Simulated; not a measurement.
Input file:

```yaml
crystal:
  periodic: [false, false, false]
  atoms:
    - {symbol: Si, position_ang: [0.000000, -0.109314, 0.620368]}
    - {symbol: N, position_ang: [0.000000, 0.021216, -1.081662]}
    - {symbol: H, position_ang: [0.000000, 2.667978, 1.034511]}
    - {symbol: H, position_ang: [0.000000, 0.877008, -1.614293]}
    - {symbol: H, position_ang: [0.000000, -0.793855, -1.675154]}
basis:
  gaussian: {orbitals: cc-pVDZ}
magnetization: {spin_polarized: true, initial_magnetization: 0}
hamiltonian: {xc: hf}
accuracy: high
output: {orbitals: {seedname: orbitals}}
```

```sh
$ dft run in.yaml --threads 1 --pin off --events-out ev --progress --plain --max-ram 2393MiB
```

Problem. Roughly how long does this take on 1 thread of Arm Neoverse V1, shared host, and how much host memory?

Solution. 1.7 s wall and 0.22 GiB.

```
1020 factors; integrals over basis functions are off by at most 3.7e-9 eV
mean field evaluation 1: about -9385.2920 eV, gradient 2.0e1 eV
mean field evaluation 2: about -9385.3227 eV, gradient 2.0e1 eV
mean field evaluation 4: about -9387.7044 eV, gradient 1.7e0 eV
mean field evaluation 8: about -9387.7366 eV, gradient 1.1e-1 eV
mean field evaluation 16: about -9387.7369 eV, gradient 1.3e-8 eV
mean field evaluation 32: about -9388.4776 eV, gradient 2.1e0 eV
mean field evaluation 64: about -9386.7753 eV, gradient 5.6e0 eV
mean field evaluation 96: about -9387.5720 eV, gradient 7.1e0 eV
mean field evaluation 128: about -9387.7369 eV, gradient 4.0e-8 eV
mean field -9388.61809832 eV, -345.0253512792 hartree, gradient 3.0e-8 eV, S^2 0.834584; 4 other end points of the search recorded, 0 dependent functions left out
reference -9388.61809832 eV, -345.0253512792 hartree; 12, 12 occupied and 35, 35 virtual orbitals, 1020 factors
Total energy: -9388.61809832 eV, -345.0253512792 hartree
```
